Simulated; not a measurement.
Job for the program: R-RI-MP2/def2-QZVPPD on C2H2 (SMILES C#C) with ghost functions, monomers drawn apart or pushed together. Files ending in .json are basis or fitting sets from the Basis Set Exchange.

Input:
```yaml
crystal:
  periodic: [false, false, false]
  atoms:
    - {symbol: C, position_ang: [-0.33174177, 0.14491851, 0.27934740]}
    - {symbol: C, position_ang: [0.86025267, 0.23622170, 0.34974663]}
    - {symbol: H, position_ang: [-1.38993014, 0.06400416, 0.21552895]}
    - {symbol: H, position_ang: [1.91859748, 0.31735937, 0.41060676]}
basis:
  gaussian:
    orbitals: def2-QZVPPD.json
    fitting: {mean_field: def2-universal-JKFIT, correlation: def2-QZVPPD-RIFIT.json}
    ghost_atoms:
      - {symbol: I, position_ang: [-0.02200996, -0.14209626, 5.41171133]}
      - {symbol: H, position_ang: [0.07222179, -0.03866108, 3.79582131]}
magnetization: {spin_polarized: false}
correlation: {method: mp2, electrons: outside_noble_gas}
scf: {lower_state_search: off}
```

The head of its log:

```
WARN dft: RAYON_NUM_THREADS=1 ignored (pool sized by the plan → 1); use --threads N
Functional definition: HF
these checks for a lower state are left out or cut short: stability, starts, cluster_reference, orbital_swaps, neighbouring_geometries, increment
integrals: 0.29 GiB planned
422 factors; integrals over basis functions are off by at most 2.8e0 eV
mean field: 0.53 GiB planned
mean field evaluation 1: about -2089.7699 eV, gradient 2.5e1 eV
mean field evaluation 2: about -2091.1697 eV, gradient 8.2e0 eV
mean field evaluation 4: about -2091.3499 eV, gradient 1.1e-1 eV
mean field -2091.34995435 eV, -76.8556932545 hartree, gradient 3.0e-6 eV, S^2 0.000000; 0 other end points of the search recorded, 0 dependent functions left out
2 core orbitals not correlated
801 factors; their error is unknown
reference -2091.34995435 eV, -76.8556932545 hartree; 5, 5 occupied and 309, 309 virtual orbitals, 801 factors
```

What total energy does the run end on?

-77.1835 hartree.
